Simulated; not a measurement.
A nudged elastic band was laid between two geometries of C₃H₇FO (12 atoms, charge 0, multiplicity 1).

Computed with an electronic-structure code, RKS B3LYP-D4/6-31G*.

* movable images: 5
* climbing image: yes
* spring: 5.0 eV/Å²
* optimiser: quadratic models (default)
* start path: IDPP
* force threshold: 0.03 eV/Å
* iteration limit: 60
* end points: relaxed

First end point:

```xyz
12
Properties=species:S:1:pos:R:3
O -1.159 -0.831 1.668
C -0.860 -0.419 0.339
C 0.567 0.113 0.333
C 1.020 0.551 -1.047
F 0.175 1.553 -1.528
H -2.092 -1.092 1.695
H -1.543 0.371 -0.005
H -0.944 -1.261 -0.370
H 1.245 -0.668 0.699
H 0.637 0.956 1.031
H 0.992 -0.282 -1.762
H 2.040 0.953 -1.020
```

Last end point:

```xyz
12
Properties=species:S:1:pos:R:3
O -1.344 -1.098 1.473
C -0.903 -0.563 0.231
C 0.492 0.057 0.322
C 0.991 0.579 -1.014
F 0.124 1.567 -1.485
H -1.477 -0.354 2.080
H -1.612 0.177 -0.166
H -0.891 -1.409 -0.465
H 1.198 -0.693 0.701
H 0.482 0.885 1.044
H 1.027 -0.222 -1.765
H 1.991 1.019 -0.924
```

Task: What changes between the two ends?

Result: No bond is made or broken. The dihedral H6–O1–C2–H7 goes from 55 to -56°.

Task: Give the energies along the band, and the barrier.

Result: The forces met the threshold. The highest image is number 3 of 0 to 6, 0.038 eV above the first end and 0.046 eV above the last; the last end lies 0.009 eV below the first. A vibrational analysis at the climbing image gives one clearly imaginary mode, 285i cm⁻¹: a first-order saddle point.

```
image  path coordinate (Å)  energy (eV)  dihedral H6–O1–C2–H7 (°)
    0                 0.00        0.000                        55
    1                 0.22        0.008                        40
    2                 0.44        0.027                        21
    3                 0.66        0.038                         0
    4                 0.90        0.025                       -21
    5                 1.13        0.002                       -40
    6                 1.37       -0.009                       -56
```

Task: What is the geometry of the highest image?

Result: 
```xyz
12
Properties=species:S:1:pos:R:3:forces:R:3
O -1.184 -1.061 1.567 0.00 -0.01 0.01
C -0.844 -0.535 0.286 0.01 0.01 -0.02
C 0.551 0.087 0.330 0.00 0.00 0.01
C 1.007 0.590 -1.026 0.00 0.00 0.00
F 0.113 1.559 -1.492 0.00 0.00 0.00
H -1.999 -0.636 1.864 0.00 0.00 0.00
H -1.565 0.219 -0.050 0.00 0.00 0.00
H -0.861 -1.351 -0.452 0.00 0.00 0.00
H 1.267 -0.663 0.692 0.00 0.00 0.00
H 0.558 0.912 1.052 0.00 0.00 0.00
H 1.033 -0.222 -1.765 0.00 0.00 0.00
H 2.002 1.046 -0.971 0.00 0.00 0.00
```

Task: What are the harmonic wavenumbers there?

Result: 285i, 104, 143, 263, 364, 536, 786, 893, 935, 1064, 1084, 1098, 1152, 1212, 1272, 1334, 1361, 1375, 1443, 1462, 1508, 1546, 1549, 3011, 3041, 3054, 3071, 3089, 3104, 3794 cm⁻¹.

The band took 5 iterations and roughly 110 core-seconds.

The run took 110 s on 1 thread of Intel(R) Xeon(R) Platinum 8488C (Sapphire Rapids), with other jobs on the host, peak memory 0.2 GiB.
